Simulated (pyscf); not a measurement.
One four-centre exchange on the singlet surface with elements of a group swapped. ωB97M-D3(BJ)/def2-TZVP, kcal/mol, from the separated reactants. Optimised with ωB97X-D3(BJ)/def2-SVP in PySCF.

```
step                                                barrier  reaction energy  imaginary mode (i cm⁻¹)
--------------------------------------------------  -------  ---------------  -----------------------
`[AlH2][AsH2]` + `[OH2]` → `[AsH3]` + `[OH][AlH2]`      ___              ___                     1220
`[PH2][InH2]` + `[OH2]` -> `[PH3]` + `[OH][InH2]`      11.8             +2.3                     1099
`[AsH2][InH2]` + `[OH2]` → `[AsH3]` + `[OH][InH2]`     16.6             +6.7                     1040
```

**Question.** What belongs in the gaps?

**Answer.** 
- `[AlH2][AsH2]` + `[OH2]` → `[AsH3]` + `[OH][AlH2]`, barrier: -2.7
- `[AlH2][AsH2]` + `[OH2]` → `[AsH3]` + `[OH][AlH2]`, reaction energy: -21.2

Row 1: On the reactant side the descent ends in an adduct with a Al–O contact, 22.5 kcal/mol under the separated species and 20.2 kcal/mol under the saddle at ωB97X-D3(BJ)/def2-TZVP. On the product side the descent ends in a complex, 4.6 kcal/mol under the separated species and 19.3 kcal/mol under the saddle at ωB97X-D3(BJ)/def2-TZVP. Row 2: On the reactant side the descent ends in an adduct with a In–O contact, 14.8 kcal/mol under the separated species and 23.9 kcal/mol under the saddle at ωB97X-D3(BJ)/def2-TZVP. On the product side the descent ends in an adduct with a In–P contact, 14.0 kcal/mol under the separated species and 17.1 kcal/mol under the saddle at ωB97X-D3(BJ)/def2-TZVP. Row 3: On the reactant side the descent ends in an adduct with a In–O contact, 14.5 kcal/mol under the separated species and 28.5 kcal/mol under the saddle at ωB97X-D3(BJ)/def2-TZVP. On the product side the descent ends in an adduct with a As–In contact, 13.3 kcal/mol under the separated species and 15.7 kcal/mol under the saddle at ωB97X-D3(BJ)/def2-TZVP. Each row is the saddle that its search found. Elements up to Kr have no core potential and no relativistic terms here. Elements past Kr carry the def2 core potentials, without spin-orbit coupling.
